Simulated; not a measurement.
PBE-D3(BJ) against CCSD(T) for [hydrogen peroxide]+, multiplicity 2. Each level is taken at its own relaxed geometries (where no basis is named, def2-TZVP; correlated levels with the program's default frozen cores; DFT functionals carry a dispersion term only where D3 is named; B3LYP without a tag has the VWN-RPA local term).

The structure compared is the lowest at CCSD(T) among those that both levels reach and that pass the checks made (modes over 15 cm⁻¹, clear bonding, no singlet with degenerate open orbitals and, where defined, T1 under 0.022 for singlets or 0.03 for open shells and <S²> within 0.1 of the pure value). Its geometry at CCSD(T):

```xyz
4

O      0.4510     0.4801     0.0000
O     -0.4510    -0.4801     0.0000
H      1.3195    -0.0120     0.0000
H     -1.3195     0.0120     0.0000
```
Charge +1, spin multiplicity 2.

```json
[
 {"quantity": "hydrogen peroxide (C2v) above hydrogen peroxide (C2h) [another conformation, H–O–O–H torsions 0° against 180°] (kcal/mol)", "B3LYP/6-31G*": "9.7", "PBE-D3(BJ)": "8.4", "CCSD(T)": "8.9", "PBE-D3(BJ) − CCSD(T)": "-0.5"},
 {"quantity": "mean O–H bond (Å)", "B3LYP/6-31G*": "1.003", "PBE-D3(BJ)": "1.008", "CCSD(T)": "0.998", "PBE-D3(BJ) − CCSD(T)": "+0.010"},
 {"quantity": "mean O–O bond (Å)", "B3LYP/6-31G*": "1.317", "PBE-D3(BJ)": "1.327", "CCSD(T)": "1.317", "PBE-D3(BJ) − CCSD(T)": "+0.009"},
 {"quantity": "highest mode (cm⁻¹)", "B3LYP/6-31G*": "3403", "PBE-D3(BJ)": "3322", "CCSD(T)": "3494", "PBE-D3(BJ) − CCSD(T)": "-171"},
 {"quantity": "harmonic zero-point energy (kcal/mol)", "B3LYP/6-31G*": "16.93", "PBE-D3(BJ)": "16.38", "CCSD(T)": "17.03", "PBE-D3(BJ) − CCSD(T)": "-0.65"}
]
```

Energy differences are electronic, without zero-point terms. The ab initio and DFT runs are unrestricted. Only some starts were tried; other isomers or loose complexes may lie lower. Modes are matched by rank, not by symmetry. 

CCSD(T) is a level with limits of its own, so these are differences from it and not errors. Differences are taken before rounding.
Like structures have the same bonds, angles within 12° and torsions within 30°; open shells and d-metal species must also agree within 0.045 Å and 12 % in the top mode, and such a diatomic may not be both longer by over 0.015 Å and stiffer by over 3 % at one level, to screen out the grossest mismatches of electronic state.
Bonds are judged by distance (1.2 times the sum of covalent radii, 1.32 for bridging hydrogen, 1.5 where pieces are held stiffly; atoms across a flat four-ring of two O, N, S or halogen bridges, and doubly bridged s-block atoms, are not joined).
